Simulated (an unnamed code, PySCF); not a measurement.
Process, species as SMILES: CCCO → [CH2]C + [CH2]O (the C-C bond at the site shown breaks; other sites are not compared here)
Each molecule is optimised on its own at B3LYP-D3(BJ)/def2-TZVP (unnamed code), one conformer each, not searched for the lowest.
Geometry of the first species:
```xyz
12

C     -1.8645    -0.1931    -0.3023
C     -0.5633    -0.0415     0.4803
C      0.6470     0.0514    -0.4275
O      1.8098     0.1901     0.3857
H     -1.8566    -1.0970    -0.9161
H     -2.0299     0.6578    -0.9677
H     -2.7210    -0.2579     0.3699
H     -0.5982     0.8550     1.1046
H     -0.4258    -0.8898     1.1558
H      0.5406     0.9120    -1.1014
H      0.7147    -0.8511    -1.0496
H      2.5829     0.2497    -0.1841
```
Charge 0, spin multiplicity 1.

Wanted: bond dissociation energy (enthalpy at 298 K, with B3LYP-D3(BJ) rigid-rotor harmonic-oscillator terms from PySCF), in kcal/mol. Valence correlation only, unless marked. UHF or UKS for open shells. Spin-orbit coupling is left out. Non-relativistic. CBS(X,Y): correlation extrapolated as X^-3; Hartree-Fock from the larger set. The bracket is a focal-point correction in the basis named.

From measured enthalpies of formation at 298 K: 86.0 kcal/mol (CCCO -61.0, CRC Handbook; [CH2]C 28.9, G2/97 table; [CH2]O -3.8, ATcT 1.112). It holds spin-orbit effects, and any other conformers, which the calculations lack, and core correlation, which the frozen-core levels lack. This is an older compilation, not checked against later work.

```csv
level,program,bond dissociation energy (kcal/mol),error against measurement
BLYP-D3(BJ)/def2-TZVPD,unnamed code + dftd3,77.1,-8.9
revPBE-D3(BJ)/def2-TZVPD,unnamed code + dftd3,78.5,-7.5
r2SCAN-D4/def2-TZVPD,unnamed code + dftd4,76.4,-9.6
PBE0/STO-3G,unnamed code,101.1,15.1
PBE0-D3(BJ)/def2-TZVPD,unnamed code + dftd3,81.9,-4.1
B2GP-PLYP-D3(BJ)/def2-TZVPD,unnamed code + dftd3,83.1,-2.9
MP2/STO-3G,unnamed code,95.3,9.3
CCSD/cc-pwCVTZ,unnamed code,82.4,-3.6
"RI-MP2/CBS(cc-pVTZ,cc-pVQZ)+[CCSD(T)-MP2]/cc-pVDZ",unnamed code,87.2,1.2
"RI-MP2/CBS(aug-cc-pVTZ,aug-cc-pVQZ)+[CCSD(T)-MP2]/aug-cc-pVTZ",unnamed code,86.2,0.2
```
